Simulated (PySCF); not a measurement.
CH5N, charge -1, doublet, at the geometry of the source list (a state made from the parent by changing its charge; the spin is typed, not shown lowest) (a gas-phase anion, which may not be bound at this level); CASSCF(5,7)/def2-SVP (PySCF).

Input for PySCF:
```python
from pyscf import gto, scf, mcscf
import numpy

mol = gto.M(
    atom='''
C    -0.562700    0.100500   -0.019300
N     0.846500   -0.098400   -0.294000
H    -1.136900   -0.602700   -0.622000
H    -0.835900    1.111100   -0.318200
H    -0.850600   -0.037300    1.035000
H     1.133900   -1.033100   -0.019200
H     1.405700    0.560000    0.237700
''',
    basis='def2-svp',
    charge=-1,
    spin=1,
    verbose=4,
)

mf = scf.ROHF(mol)
mf.kernel()
mc = mcscf.CASSCF(mf, 7, 5)
mc.fix_spin_(ss=0.75)
mc = mc.newton()
mc.kernel()
occ = numpy.linalg.eigvalsh(mc.fcisolver.make_rdm1(mc.ci, mc.ncas, mc.nelecas))[::-1]
ss = mc.fcisolver.spin_square(mc.ci, mc.ncas, mc.nelecas)[0]
print('natural occupations', occ.round(4), ' <S^2>', round(ss, 4))
```

It wrote (shortened):

```
PySCF version 2.14.0

[INPUT] verbose = 4
[INPUT] num. atoms = 7
[INPUT] num. electrons = 19
[INPUT] charge = -1
[INPUT] spin (= nelec alpha-beta = 2S) = 1
[INPUT] symmetry False subgroup None
[INPUT] Mole.unit = angstrom
[INPUT] Symbol           X                Y                Z      unit          X                Y                Z       unit  Magmom
[INPUT]  1 C     -0.562700000000   0.100500000000  -0.019300000000 AA   -1.063348890293   0.189917475519  -0.036471714204 Bohr   0.0
[INPUT]  2 N      0.846500000000  -0.098400000000  -0.294000000000 AA    1.599653164444  -0.185949050657  -0.555579480622 Bohr   0.0
[INPUT]  3 H     -1.136900000000  -0.602700000000  -0.622000000000 AA   -2.148429631018  -1.138937935275  -1.175409649479 Bohr   0.0
[INPUT]  4 H     -0.835900000000   1.111100000000  -0.318200000000 AA   -1.579622067524   2.099674697004  -0.601310852837 Bohr   0.0
[INPUT]  5 H     -0.850600000000  -0.037300000000   1.035000000000 AA   -1.607401041555  -0.070486784446   1.955866538925 Bohr   0.0
[INPUT]  6 H      1.133900000000  -1.033100000000  -0.019200000000 AA    2.142760452644  -1.952276059288  -0.036282741592 Bohr   0.0
[INPUT]  7 H      1.405700000000   0.560000000000   0.237700000000 AA    2.656388013301   1.058246629756   0.449187899809 Bohr   0.0

nuclear repulsion = 42.2071202903642
number of shells = 27
number of NR pGTOs = 83
number of NR cGTOs = 53
basis = def2-svp
ecp = {}

******** <class 'pyscf.scf.rohf.ROHF'> ********
method = ROHF
initial guess = minao
damping factor = 0
level_shift factor = 0
DIIS = <class 'pyscf.scf.diis.CDIIS'>
diis_start_cycle = 1
diis_space = 8
diis_damp = 0
SCF conv_tol = 1e-09
SCF conv_tol_grad = None
SCF max_cycles = 50
direct_scf = True
direct_scf_tol = 1e-13
num. doubly occ = 9  num. singly occ = 1
Set gradient conv threshold to 3.16228e-05
init E= -95.1813617737698
  HOMO = 0.119006441153032  LUMO = 0.170662921116255  gap/eV = 1.40564
cycle= 1 E= -94.9442473132014  delta_E= 0.237  |g|= 0.283  |ddm|= 6.18
  HOMO = 0.29227791252969  LUMO = 0.403165568448342  gap/eV = 3.01741
cycle= 2 E= -94.9665833515368  delta_E= -0.0223  |g|= 0.127  |ddm|= 1.72
  HOMO = 0.282147683904259  LUMO = 0.400839264560875  gap/eV = 3.22976
cycle= 3 E= -94.970473748845  delta_E= -0.00389  |g|= 0.039  |ddm|= 0.396
  HOMO = 0.28349550101963  LUMO = 0.401123110674751  gap/eV = 3.20081
cycle= 4 E= -94.9709808974841  delta_E= -0.000507  |g|= 0.00456  |ddm|= 0.162
  HOMO = 0.283731653218943  LUMO = 0.401173076824593  gap/eV = 3.19574
cycle= 5 E= -94.9710082904385  delta_E= -2.74e-05  |g|= 0.00269  |ddm|= 0.105
  HOMO = 0.283982323031176  LUMO = 0.40092681385722  gap/eV = 3.18222
cycle= 6 E= -94.971017543565  delta_E= -9.25e-06  |g|= 0.00151  |ddm|= 0.0723
  HOMO = 0.284272695363719  LUMO = 0.400732986427664  gap/eV = 3.16905
cycle= 7 E= -94.9710250284951  delta_E= -7.48e-06  |g|= 0.00101  |ddm|= 0.102
  HOMO = 0.284487759074007  LUMO = 0.40048244792202  gap/eV = 3.15638
cycle= 8 E= -94.9710288176558  delta_E= -3.79e-06  |g|= 0.000491  |ddm|= 0.0927
  HOMO = 0.28474172512026  LUMO = 0.400276351180186  gap/eV = 3.14386
cycle= 9 E= -94.9710301227606  delta_E= -1.31e-06  |g|= 0.000138  |ddm|= 0.0797
  HOMO = 0.284766028771056  LUMO = 0.400248613723568  gap/eV = 3.14244
cycle= 10 E= -94.9710301774642  delta_E= -5.47e-08  |g|= 3.81e-05  |ddm|= 0.0104
  HOMO = 0.284769528075518  LUMO = 0.400244835553029  gap/eV = 3.14224
cycle= 11 E= -94.971030181372  delta_E= -3.91e-09  |g|= 9.88e-06  |ddm|= 0.00291
  HOMO = 0.284770459471335  LUMO = 0.400242968185637  gap/eV = 3.14217
cycle= 12 E= -94.971030181558  delta_E= -1.86e-10  |g|= 2.49e-06  |ddm|= 0.000455
  HOMO = 0.284770242343835  LUMO = 0.400243111025775  gap/eV = 3.14218
Extra cycle  E= -94.9710301815639  delta_E= -5.91e-12  |g|= 1.2e-06  |ddm|= 3.84e-05
converged SCF energy = -94.9710301815639

******** <class 'pyscf.mcscf.newton_casscf.CASSCF'> ********
CAS (3e+2e, 7o), ncore = 7, nvir = 39
max_cycle_macro = 50
max_cycle_micro = 10
conv_tol = 1e-07
conv_tol_grad = None
orbital rotation max_stepsize = 0.03
augmented hessian ah_max_cycle = 30
augmented hessian ah_conv_tol = 1e-12
augmented hessian ah_linear dependence = 1e-14
augmented hessian ah_level shift = 1e-08
augmented hessian ah_start_tol = 500
augmented hessian ah_start_cycle = 3
augmented hessian ah_grad_trust_region = 3
kf_trust_region = 3
kf_interval = 5
natorb = False
canonicalization = True
internal_rotation = False
******** <class 'pyscf.fci.addons.SpinPenaltyFCISolver'> ********
max. cycles = 50
conv_tol = 1e-08
davidson only = True
linear dependence = 1e-12
level shift = 0.001
max iter space = 12
nroots = 1
pspace_size = 400
spin = None

WARN: SO-CASSCF (Second order CASSCF) is an experimental feature. Its performance is bad for large systems.

CASCI E = -94.9737079270087  dE = -94.973708  S^2 = 0.7500000
Set conv_tol_grad to 0.000316228
macro 1 (19 JK  14 micro), CASSCF E = -94.9828405596154  dE = -0.009133  |grad|=0.0417  S^2 = 0.7500000
macro 2 (20 JK  15 micro), CASSCF E = -94.989177106513  dE = -0.006337  |grad|=0.105  S^2 = 0.7500000
macro 3 (21 JK  16 micro), CASSCF E = -94.9940508858428  dE = -0.004874  |grad|=0.0454  S^2 = 0.7500000
macro 4 (21 JK  16 micro), CASSCF E = -94.9985306765575  dE = -0.00448  |grad|=0.0443  S^2 = 0.7500000
macro 5 (21 JK  16 micro), CASSCF E = -95.0027326338841  dE = -0.004202  |grad|=0.0447  S^2 = 0.7500000
macro 6 (11 JK  7 micro), CASSCF E = -95.0091506075173  dE = -0.006418  |grad|=0.0281  S^2 = 0.7500000
macro 7 (20 JK  15 micro), CASSCF E = -95.0170867181864  dE = -0.007936  |grad|=0.0579  S^2 = 0.7500000
macro 8 (17 JK  12 micro), CASSCF E = -95.025355007528  dE = -0.008268  |grad|=0.018  S^2 = 0.7500000
macro 9 (18 JK  13 micro), CASSCF E = -95.0278190392198  dE = -0.002464  |grad|=0.016  S^2 = 0.7500000
macro 10 (17 JK  11 micro), CASSCF E = -95.0280775220136  dE = -0.0002585  |grad|=0.000941  S^2 = 0.7500000
macro 11 (16 JK  10 micro), CASSCF E = -95.0280803687467  dE = -2.847e-06  |grad|=4.08e-05  S^2 = 0.7500000
macro 12 (7 JK  4 micro), CASSCF E = -95.0280803822257  dE = -1.348e-08  |grad|=0.000108  S^2 = 0.7500000
newton CASSCF converged in 12 macro (35 KF 173 Hx) steps
CASSCF canonicalization
Density matrix diagonal elements [1.97383373 1.97909053 0.99925354 0.01523288 0.01102158 0.00629891
 0.01526884]
CASSCF energy = -95.0280803822257
CASCI E = -95.0280803822257  E(CI) = -5.91682940999661  S^2 = 0.7500000
natural occupations [1.9793 1.9739 0.9996 0.0207 0.0168 0.0055 0.0042]  <S^2> 0.75
```
